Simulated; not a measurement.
# C3H10O3: the cost of one run

Program: an electronic-structure code. Level of theory: the levels named in each step. These are calculated values, not measurements.

## Step 1: The structure to begin with

Bond lengths: C1–C2 1.526 Å, C2–O3 1.427 Å, C2–C4 1.539 Å, C4–O5 1.397 Å, C1–H7 1.089 Å, C1–H8 1.088 Å, C1–H9 1.086 Å, C2–H10 1.100 Å, O3–H11 0.963 Å, C4–H12 1.100 Å, C4–H13 1.093 Å, O5–H14 0.976 Å, O6–H15 0.971 Å, O6–H16 0.959 Å. Angles (14 of 21 angles, heavy atoms first): C1–C2–O3 110.5°, C1–C2–C4 111.6°, O3–C2–C4 107.5°, C2–C4–O5 113.7°, C1–C2–H10 109.9°, O3–C2–H10 109.2°, C4–C2–H10 108.2°, C2–C1–H7 110.5°, C2–C1–H8 109.9°, C2–C1–H9 110.2°, C2–O3–H11 108.6°, C2–C4–H12 108.0°, C2–C4–H13 108.9°, O5–C4–H12 111.6°.

Coordinates:

```xyz
16

C    -0.2365    1.1624    2.1296
C    -0.2127    0.1869    0.9571
O     1.1254   -0.2184    0.6718
C    -0.7862    0.8245   -0.3213
O    -1.3153   -0.1030   -1.2215
O     1.0751   -1.4961   -1.7923
H     0.2213    0.7120    3.0095
H     0.3149    2.0640    1.8730
H    -1.2598    1.4314    2.3731
H    -0.8156   -0.7014    1.1977
H     1.5067   -0.6038    1.4679
H     0.0063    1.4309   -0.7841
H    -1.6145    1.4826   -0.0481
H    -0.6061   -0.7015   -1.5250
H     1.2737   -1.1193   -0.9192
H     1.6433   -1.0494   -2.4220
```

## Step 2: A rough first relaxation, PBE-D4/def2-SVP

Input file input.yaml:

```yaml
crystal:
  periodic: [false, false, false]
  atoms:
    - { symbol: C, position_ang: [-0.23652, 1.1624, 2.12963] }
    - { symbol: C, position_ang: [-0.2127, 0.18686, 0.95706] }
    - { symbol: O, position_ang: [1.12539, -0.21837, 0.6718] }
    - { symbol: C, position_ang: [-0.78618, 0.82452, -0.32127] }
    - { symbol: O, position_ang: [-1.31531, -0.10296, -1.22155] }
    - { symbol: O, position_ang: [1.07511, -1.49609, -1.79227] }
    - { symbol: H, position_ang: [0.22133, 0.71205, 3.0095] }
    - { symbol: H, position_ang: [0.31489, 2.06399, 1.87297] }
    - { symbol: H, position_ang: [-1.25982, 1.43136, 2.37307] }
    - { symbol: H, position_ang: [-0.81564, -0.70144, 1.1977] }
    - { symbol: H, position_ang: [1.50673, -0.60379, 1.46792] }
    - { symbol: H, position_ang: [0.00631, 1.4309, -0.78414] }
    - { symbol: H, position_ang: [-1.61449, 1.48256, -0.04808] }
    - { symbol: H, position_ang: [-0.6061, -0.70148, -1.52502] }
    - { symbol: H, position_ang: [1.2737, -1.11925, -0.91921] }
    - { symbol: H, position_ang: [1.64326, -1.04936, -2.42196] }
magnetization:
  spin_polarized: true
  initial_magnetization: 1
total_charge: 1
basis:
  gaussian: { orbitals: def2-SVP }
hamiltonian:
  xc: pbe
  dispersion: d4
relax:
  f_tol: 0.03
  max_steps: 200
```

Run with:

```bash
dft run input.yaml --threads 4 --pin off --max-ram 10240MiB --backend cpu --events-out ev --progress --plain --runs-dir out
```

What time and memory should one allow on 4 threads of Arm Neoverse V1, shared host?

About 77 s, with a peak of 0.38 GiB.
